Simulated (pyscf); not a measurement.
Thermochemistry of product channels of H₂B–NH–SiH₃ + H₂O on the singlet surface, in kcal/mol, from CCSD(T)/def2-TZVPP + ΔMP2(QZVPP) energies (ideal gas, 1 atm, RRHO with modes under 100 cm⁻¹ raised to 100, one conformer, R ln 2 for chiral ones without a mode under 150 cm⁻¹). Structures and frequencies: ωB97X-D3(BJ)/def2-SVP in PySCF. Correlated levels are frozen-core, on RHF or UHF. ΔMP2 is the change of the MP2 total energy from the triple- to the quadruple-zeta basis.

| products | ΔE | ΔH(298 K) | ΔG(600 K) | ΔG(900 K) |
|---|---|---|---|---|
| H₂N–SiH₃ + H₂B–OH | +0.1 | +0.3 | -1.8 | … |
| HO–SiH₃ + H₂B–NH₂ | -10.5 | -10.1 | -10.8 | -11.0 |

What belongs in the gaps?


- H₂N–SiH₃ + H₂B–OH, ΔG(900 K): -2.6

These are energies of the channels, which say nothing of barriers. The CCSD(T) − MP2 part came from the unnamed code, without density fitting, on the same reference.
